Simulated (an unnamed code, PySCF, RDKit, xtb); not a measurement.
H2O (SMILES O) and ClF (SMILES FCl) are pulled apart as rigid monomers along the line of their centres of mass, from the B3LYP-D3(BJ)/def2-TZVP minimum. Starting geometry (charge 0, multiplicity 1):
```xyz
5

O     -0.32912     0.46415     0.02711
H     -0.71489    -0.33334    -0.35451
H      0.54676     0.55023    -0.36768
F      0.38845    -0.50246     3.96601
Cl     0.08508    -0.09258     2.37571
```

Interaction energies with rigid monomers; basis-set methods are counterpoise corrected unless marked otherwise.

Cores are frozen in the correlated methods. Rows in 6-31G* carry no dispersion term and start afresh at each structure (6-31G* with six Cartesian d functions).

Programs: the unnamed code with Gaussian orbitals; PySCF for 6-31G* rows; RDKit for the force fields; xtb for the GFN methods.

| O1···Cl5 (Å) | MMFF94 (kcal/mol) | GFN2-xTB (kcal/mol) | M06-2X/6-31G* (no counterpoise) (kcal/mol) | MP2/aug-cc-pV(T+d)Z (kcal/mol) | CCSD/aug-cc-pV(D+d)Z (kcal/mol) |
|---|---|---|---|---|---|
| 2.20 | 35.02 | -4.41 | -5.71 | -3.24 | 0.63 |
| 2.45 | 15.13 | -4.92 | ___ | -5.41 | -3.47 |
| 2.82 | 3.76 | -3.14 | -7.24 | -4.71 | -4.03 |
| 3.43 | 0.00 | -1.67 | -3.39 | -2.46 | -2.29 |
| 4.41 | ___ | -0.79 | -0.92 | -0.85 | -0.82 |

Question: What belongs in the gaps?

Answer: 
- 4.41, MMFF94 (kcal/mol): -0.14
- 2.45, M06-2X/6-31G* (no counterpoise) (kcal/mol): -8.60
